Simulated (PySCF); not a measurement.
# Ways to converge the SCF of AlP (triplet), part 3 of 3

PySCF 2.14.0; each run moves one setting of the base script, with the edits that it forces. The steps go on from the part before.

### 7 Second-order solver on

Run 5 changes second-order solver: off → on.

input.py reads:

```python
from pyscf import gto, scf

mol = gto.M(
    atom='Al 0 0 0; P 0 0 2.034',
    basis='def2-svp',
    charge=0,
    spin=2,
    verbose=4,
)
mf = scf.ROHF(mol)
mf = mf.newton()
mf.kernel()
mf.analyze()
print('orbital energies (hartree):', mf.mo_energy[..., max(0, mol.nelec[1]-3):mol.nelec[0]+3].round(4))
```

Command:

```console
$ python input.py
```

The log of the run:

```text
PySCF version 2.14.0

[INPUT] verbose = 4
[INPUT] num. atoms = 2
[INPUT] num. electrons = 28
[INPUT] charge = 0
[INPUT] spin (= nelec alpha-beta = 2S) = 2
[INPUT] symmetry False subgroup None
[INPUT] Mole.unit = angstrom
[INPUT] Symbol           X                Y                Z      unit          X                Y                Z       unit  Magmom
[INPUT]  1 Al     0.000000000000   0.000000000000   0.000000000000 AA    0.000000000000   0.000000000000   0.000000000000 Bohr   0.0
[INPUT]  2 P      0.000000000000   0.000000000000   2.034000000000 AA    0.000000000000   0.000000000000   3.843702937365 Bohr   0.0

nuclear repulsion = 50.732328480531
number of shells = 16
number of NR pGTOs = 72
number of NR cGTOs = 36
basis = def2-svp
ecp = {}

******** <class 'pyscf.soscf.newton_ah.SecondOrderROHF'> ********
method = SecondOrderROHF
initial guess = minao
damping factor = 0
level_shift factor = 0
DIIS = <class 'pyscf.scf.diis.CDIIS'>
diis_start_cycle = 1
diis_space = 8
diis_damp = 0
SCF conv_tol = 1e-09
SCF conv_tol_grad = None
SCF max_cycles = 50
direct_scf = True
direct_scf_tol = 1e-13
num. doubly occ = 13  num. singly occ = 2
******** <class 'pyscf.scf.rohf.ROHF'> Newton solver flags ********
SCF tol = 1e-09
conv_tol_grad = None
max. SCF cycles = 50
direct_scf = True
direct_scf_tol = 1e-13
max_cycle_inner = 12
max_stepsize = 0.05
ah_start_tol = 1e+09
ah_level_shift = 0
ah_conv_tol = 1e-12
ah_lindep = 1e-14
ah_start_cycle = 1
ah_max_cycle = 40
ah_grad_trust_region = 2.5
kf_interval = 4
kf_trust_region = 5
canonicalization = True
Set conv_tol_grad to 3.16228e-05
  HOMO = -0.135200745298935  LUMO = 0.0497607839652799  gap/eV = 5.03306
Initial guess E= -582.370819897578  |g|= 0.150351
macro= 0  E= -582.390520210373  delta_E= -0.0197003  |g|= 0.0189468  3 KF 11 JK
macro= 1  E= -582.391121233518  delta_E= -0.000601023  |g|= 0.000844873  4 KF 13 JK
macro= 2  E= -582.391121477571  delta_E= -2.44052e-07  |g|= 5.28183e-05  2 KF 8 JK
macro= 3  E= -582.391121477581  delta_E= -1.00044e-11  |g|= 1.05154e-05  1 KF 2 JK
Canonicalize SCF orbitals
macro X = 4  E=-582.391121477581  |g|= 1.05154e-05  total 11 KF 39 JK
converged SCF energy = -582.391121477581
**** SCF Summaries ****
Total Energy =                        -582.391121477580896
Nuclear Repulsion Energy =              50.732328480530981
One-electron Energy =                 -909.676617342387317
Two-electron Energy =                  276.553167384275469
Two-electron Coulomb Energy =          317.333817604609919
DFT Exchange-Correlation Energy =      -40.780650220334451
HOMO-LUMO gap [eV] =                     5.033059571658067
**** MO energy ****
                Roothaan           | alpha              | beta
MO #1   energy= -79.8833973276003  | -79.8866996265171  | -79.8800950286837  occ= 2
MO #2   energy= -58.4794084261209  | -58.4819961518973  | -58.4768207003445  occ= 2
MO #3   energy= -7.45714159685286  | -7.46081150678995  | -7.45347168691577  occ= 2
MO #4   energy= -5.35395720795473  | -5.35988118296471  | -5.34803323294475  occ= 2
MO #5   energy= -5.35369968024218  | -5.36585164898922  | -5.34154771149511  occ= 2
MO #6   energy= -5.35138943486821  | -5.35305301188495  | -5.34972585785148  occ= 2
MO #7   energy= -4.91997315747776  | -4.92424004048368  | -4.91570627447185  occ= 2
MO #8   energy= -3.23353564131892  | -3.24220041262645  | -3.2248708700114   occ= 2
MO #9   energy= -3.23297053020102  | -3.23649567071788  | -3.22944538968416  occ= 2
MO #10  energy= -3.23209927632399  | -3.23392619914168  | -3.23027235350632  occ= 2
MO #11  energy= -0.739854694975826 | -0.793482941411075 | -0.686226448540581 occ= 2
MO #12  energy= -0.40505838395421  | -0.450440904937302 | -0.359675862971108 occ= 2
MO #13  energy= -0.299126579555195 | -0.31222052388292  | -0.286032635227469 occ= 2
MO #14  energy= -0.169411806962482 | -0.332855770820273 | -0.00596784310469062 occ= 1
MO #15  energy= -0.164879106369241 | -0.354202928123052 | 0.0244447153845703 occ= 1
MO #16  energy= 0.0668959393154148 | 0.0503545558896497 | 0.0834373227411801 occ= 0
MO #17  energy= 0.0684441681439659 | 0.0351815702607936 | 0.101706766027139  occ= 0
MO #18  energy= 0.150147474276358  | 0.133667639300152  | 0.166627309252564  occ= 0
MO #19  energy= 0.219470462268052  | 0.201212323365152  | 0.23772860117095   occ= 0
MO #20  energy= 0.436027519769136  | 0.417403827891663  | 0.454651211646609  occ= 0
MO #21  energy= 0.437926421702758  | 0.431514682721775  | 0.444338160683741  occ= 0
MO #22  energy= 0.462442835158776  | 0.432235893101801  | 0.492649777215752  occ= 0
MO #23  energy= 0.528467768350714  | 0.517424564807435  | 0.539510971893965  occ= 0
MO #24  energy= 0.563210938764335  | 0.527793719872457  | 0.598628157656213  occ= 0
MO #25  energy= 0.568319627217389  | 0.5444730900262    | 0.592166164408578  occ= 0
MO #26  energy= 0.578970203326796  | 0.563612732834565  | 0.594327673819025  occ= 0
MO #27  energy= 0.57898652781071   | 0.563110384771609  | 0.59486267084981   occ= 0
MO #28  energy= 0.641820063890523  | 0.618664260618265  | 0.664975867162781  occ= 0
MO #29  energy= 0.817678410365591  | 0.785559103822506  | 0.849797716908678  occ= 0
MO #30  energy= 0.826989637520963  | 0.820504317294353  | 0.833474957747573  occ= 0
MO #31  energy= 0.843838611224397  | 0.815561754062027  | 0.872115468386766  occ= 0
MO #32  energy= 0.843854953812878  | 0.815604429280839  | 0.872105478344917  occ= 0
MO #33  energy= 1.01656897413363   | 0.999613635775958  | 1.0335243124913    occ= 0
MO #34  energy= 1.03304776393271   | 1.00769277790013   | 1.05840274996529   occ= 0
MO #35  energy= 1.04717012798674   | 1.0354095791853    | 1.05893067678818   occ= 0
MO #36  energy= 1.41431388476171   | 1.40015135933367   | 1.42847641018975   occ= 0
 ** Mulliken pop on meta-lowdin orthogonal AOs  **
 ** Mulliken pop  **
pop of  0 Al 1s           1.99999
pop of  0 Al 2s           1.99967
pop of  0 Al 3s           1.31602
pop of  0 Al 4s           0.00878
pop of  0 Al 2px          1.99999
pop of  0 Al 2py          1.99998
pop of  0 Al 2pz          1.99997
pop of  0 Al 3px          0.41049
pop of  0 Al 3py          0.29041
pop of  0 Al 3pz          0.63146
pop of  0 Al 4px          0.00007
pop of  0 Al 4py          0.00012
pop of  0 Al 4pz          0.01021
pop of  0 Al 3dxy         0.00002
pop of  0 Al 3dyz         0.00828
pop of  0 Al 3dz^2        0.00462
pop of  0 Al 3dxz         0.01106
pop of  0 Al 3dx2-y2      0.00000
pop of  1 P 1s            2.00000
pop of  1 P 2s            1.99947
pop of  1 P 3s            1.73632
pop of  1 P 4s            0.00767
pop of  1 P 2px           1.99997
pop of  1 P 2py           1.99995
pop of  1 P 2pz           1.99997
pop of  1 P 3px           1.26226
pop of  1 P 3py           1.00244
pop of  1 P 3pz           1.27392
pop of  1 P 4px           0.00099
pop of  1 P 4py           0.00066
pop of  1 P 4pz           0.00065
pop of  1 P 3dxy          0.00002
pop of  1 P 3dyz          0.00600
pop of  1 P 3dz^2         0.01124
pop of  1 P 3dxz          0.00733
pop of  1 P 3dx2-y2       0.00000
 ** Mulliken atomic charges  **
charge of    0Al =      0.30885
charge of    1P =     -0.30885
Dipole moment(X, Y, Z, Debye):  0.00000, -0.00000, -3.15112
orbital energies (hartree): [-0.7399 -0.4051 -0.2991 -0.1694 -0.1649  0.0669  0.0684  0.1501]
```

Wall time 0.7 s (1 thread, shared host).

Outcome: E(SCF) = -582.391121 Eh (no change), 4 macro-iterations, μ = 3.15 D.

### 8 Side by side

This closing draws on all 3 parts.

| run | E(SCF) (hartree) | from base (eV) | cycles | SCF dipole (D) |
| --- | --- | --- | --- | --- |
| base | -582.391121 | 0 | 12 | 3.15 |
| convergence threshold 1e-05 hartree | -582.391121 | 0.0000 | 9 | 3.15 |
| DIIS space off | -582.391121 | 0.0000 | 41 | 3.15 |
| DIIS space 12 | -582.391121 | 0.0000 | 12 | 3.15 |
| convergence threshold 1e-07 hartree | -582.391121 | 0.0000 | 11 | 3.15 |
| second-order solver on | -582.391121 | 0.0000 | 4 macro | 3.15 |

Wall time on 1 thread, shared host, start-up included: base 0.72 s; convergence threshold 1e-05 hartree 0.67 s; DIIS space off 0.79 s; DIIS space 12 0.68 s; convergence threshold 1e-07 hartree 0.68 s; second-order solver on 0.7 s.

Distance from each run's final energy (log10 hartree) by cycle:

| run | cycle 1 | cycle 2 | cycle 3 | cycle 5 | cycle 8 | cycle 12 |
| --- | --- | --- | --- | --- | --- | --- |
| base | -1.7 | -2.0 | -2.7 | -3.1 | -5.4 | -9.6 |
| convergence threshold 1e-05 hartree | -1.7 | -2.0 | -2.7 | -3.1 | -5.4 | done |
| DIIS space off | -1.7 | -2.0 | -2.2 | -2.5 | -3.0 | -3.7 |
| DIIS space 12 | -1.7 | -2.0 | -2.7 | -3.1 | -5.4 | -10.7 |
| convergence threshold 1e-07 hartree | -1.7 | -2.0 | -2.7 | -3.1 | -5.4 | done |
| second-order solver on | -3.2 | -6.6 | -11.0 | done | done | done |

With convergence threshold 1e-05 hartree or DIIS space off or DIIS space 12 or convergence threshold 1e-07 hartree or second-order solver on the SCF ends at the base energy. The base needs 12 cycles and the run with DIIS space off needs 41.
